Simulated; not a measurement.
Isomers of C$_{4}$H$_{7}$N, relaxed with PBE0-D4/def2-TZVP; electronic energies, one conformer each and not always the lowest. Functionals use def2-TZVPP; CBS adds triple-zeta CCSD(T) − MP2 to the MP2 limit of def2-TZVPP and def2-QZVPP.

Q: Order them by energy at frozen-core CCSD(T)/CBS, lowest first. (An estimate is asked.)
A. `CCC1=NC1`
B. `C1=NCCC1`
C. `CC1=NC1C`
D. `CC#CNC`
E. `CC1(C)C=N1`
F. `C=NC(=C)C`
G. `CCCC#N`

A: G (0.0 kJ/mol), B (30.9 kJ/mol), F (104.4 kJ/mol), C (153.0 kJ/mol), A (166.4 kJ/mol), E (171.4 kJ/mol), D (188.7 kJ/mol).

Q: How do MP2/CBS(def2), B3LYP, r2SCAN-D4, B2PLYP place them (kJ/mol, against `CCCC#N`)? (Best estimate.)

A: The calculation gave: 
| isomer | MP2/CBS(def2) | B3LYP | r2SCAN-D4 | B2PLYP |
| --- | --- | --- | --- | --- |
| `CC1=NC1C` | 152.8 | 148.9 | 135.4 | 155.6 |
| `CC1(C)C=N1` | 171.3 | 176.5 | 159.6 | 179.9 |
| `C=NC(=C)C` | 115.8 | 94.0 | 91.6 | 105.6 |
| `CCC1=NC1` | 167.6 | 163.7 | 151.4 | 170.0 |
| `CC#CNC` | 188.0 | 170.7 | 176.5 | 182.8 |
| `C1=NCCC1` | 37.1 | 37.6 | 21.1 | 41.4 |

B3LYP here is the variant with VWN-RPA as its local correlation; programs differ in this.

Wall times of runs on species here (12 atoms): PBE0-D4/def2-TZVPP single point (7 runs), 1.9 to 2.7 s each; PBE0-D4/def2-TZVP vibrational analysis (3 runs), 2.1 to 2.4 min each. They ran on 4 threads of various Arm Neoverse and Intel Xeon processors. The hosts were shared, so the times are rough. The program was a development build.
